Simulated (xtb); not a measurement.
C2H3, charge -1, singlet, geometry from GFN2-xTB of the parent state (a state made from the parent by changing its charge); GFN1-xTB (xtb 6.7.1).

Input for xtb:
```
$ xtb mol.xyz --gfn 1 --chrg -1 --uhf 0 --json

# file mol.xyz
5

C      0.05254389    -0.57433481    -0.01733787
C      0.03699099     0.71273635     0.02197531
H     -0.84387122    -1.20149708    -0.04055811
H      0.97465882    -1.13961553    -0.03048968
H     -0.66799688     1.51070337     0.04322315
```

It wrote (shortened):

```
   ID    Z sym.   atoms
    1    6 C      1, 2
    2    1 H      3-5

           -------------------------------------------------
          |                Calculation Setup                |
           -------------------------------------------------

           -------------------------------------------------
          |                 G F N 1 - x T B                 |
           -------------------------------------------------

          ...................................................
          :                      SETUP                      :
          :.................................................:
          :  # basis functions                  14          :
          :  # atomic orbitals                  14          :
          :  # shells                           10          :
          :  # electrons                        12          :
          :  # halogen bonds                     0          :
          :  max. iterations                   250          :
          :  Hamiltonian                  GFN1-xTB          :
          :  restarted?                      false          :
          :  GBSA solvation                  false          :
          :  PC potential                    false          :
          :  electronic temp.          300.0000000     K    :
          :  accuracy                    1.0000000          :
          :  -> integral cutoff          0.2500000E+02      :
          :  -> integral neglect         0.1000000E-07      :
          :  -> SCF convergence          0.1000000E-05 Eh   :
          :  -> wf. convergence          0.2000000E-04 e    :
          :  Broyden damping             0.4000000          :
          :  net charge                         -1          :
          :  unpaired electrons                  0          :
          ...................................................

 iter      E             dE          RMSdq      gap      omega  full diag
   1     -5.9968036 -0.599680E+01  0.102E+01    3.78       0.0  T
   2     -6.0099683 -0.131647E-01  0.595E+00    3.50       1.0  T
   3     -6.0101756 -0.207318E-03  0.955E-01    3.30       1.0  T
   4     -6.0110092 -0.833568E-03  0.397E-01    3.46       1.0  T
   5     -6.0113023 -0.293094E-03  0.971E-02    3.39       1.0  T
   6     -6.0113223 -0.199930E-04  0.290E-02    3.41       1.5  T
   7     -6.0113232 -0.971690E-06  0.112E-02    3.41       4.0  T
   8     -6.0113234 -0.162764E-06  0.220E-04    3.41     203.7  T
   9     -6.0113234 -0.104813E-09  0.288E-05    3.41    1551.0  T
  10     -6.0113234 -0.873968E-12  0.161E-05    3.41    2780.8  T

   *** convergence criteria satisfied after 10 iterations ***

         :::::::::::::::::::::::::::::::::::::::::::::::::::::
         ::                     SUMMARY                     ::
         :::::::::::::::::::::::::::::::::::::::::::::::::::::
         :: total energy              -5.896148361660 Eh    ::
         :: gradient norm              0.092435579774 Eh/a0 ::
         :: HOMO-LUMO gap              3.405273894568 eV    ::
         ::.................................................::
         :: SCC energy                -6.011323390051 Eh    ::
         :: -> electrostatic           0.155783714986 Eh    ::
         :: repulsion energy           0.115878663045 Eh    ::
         :: dispersion energy         -0.000703634653 Eh    ::
         :: halogen bond corr.         0.000000000000 Eh    ::
         :: add. restraining           0.000000000000 Eh    ::
         :: total charge              -1.000000000000 e     ::
         :::::::::::::::::::::::::::::::::::::::::::::::::::::

           -------------------------------------------------
          |                Property Printout                |
           -------------------------------------------------

    * Orbital Energies and Occupations

         #    Occupation            Energy/Eh            Energy/eV
      -------------------------------------------------------------
         1        2.0000           -0.3377289              -9.1901
         2        2.0000           -0.2801153              -7.6223
         3        2.0000           -0.2540164              -6.9121
         4        2.0000           -0.2140133              -5.8236
         5        2.0000           -0.1386995              -3.7742
         6        2.0000           -0.0401805              -1.0934 (HOMO)
         7                          0.0849610               2.3119 (LUMO)
         8                          0.1476278               4.0172
         9                          0.1898827               5.1670
        10                          0.2142848               5.8310
        11                          0.5323900              14.4871
        12                          0.5981923              16.2776
        13                          0.7334317              19.9577
        14                          1.0733254              29.2067
      -------------------------------------------------------------
                  HL-Gap            0.1251415 Eh            3.4053 eV
             Fermi-level            0.0223902 Eh            0.6093 eV

  Mulliken/CM5 charges         n(s)   n(p)   n(d)
     1C    -0.03342 -0.13248   0.985  3.048  0.000
     2C    -0.69758 -0.75641   1.180  3.517  0.000
     3H    -0.11935 -0.06823   1.119  0.000  0.000
     4H    -0.11177 -0.05884   1.112  0.000  0.000
     5H    -0.03788  0.01596   1.038  0.000  0.000

Wiberg/Mayer (AO) data.
largest (>0.10) Wiberg bond orders for each atom

 ---------------------------------------------------------------------------
     #   Z sym  total        # sym  WBO       # sym  WBO       # sym  WBO
 ---------------------------------------------------------------------------
     1   6 C    3.968 --     2 C    2.056     4 H    0.968     3 H    0.944
     2   6 C    3.153 --     1 C    2.056     5 H    1.007
     3   1 H    1.002 --     1 C    0.944
     4   1 H    1.056 --     1 C    0.968
     5   1 H    1.026 --     2 C    1.007
 ---------------------------------------------------------------------------

Topologies differ in total number of bonds
Writing topology from bond orders to xtbtopo.mol

 dipole moment from electron density (au)
     X       Y       Z
  -0.4965  -0.8242  -0.0275  total (Debye):    2.447

           -------------------------------------------------
          | TOTAL ENERGY               -5.896148361660 Eh   |
          | GRADIENT NORM               0.092435579774 Eh/α |
          | HOMO-LUMO GAP               3.405273894568 eV   |
           -------------------------------------------------

normal termination of xtb
```
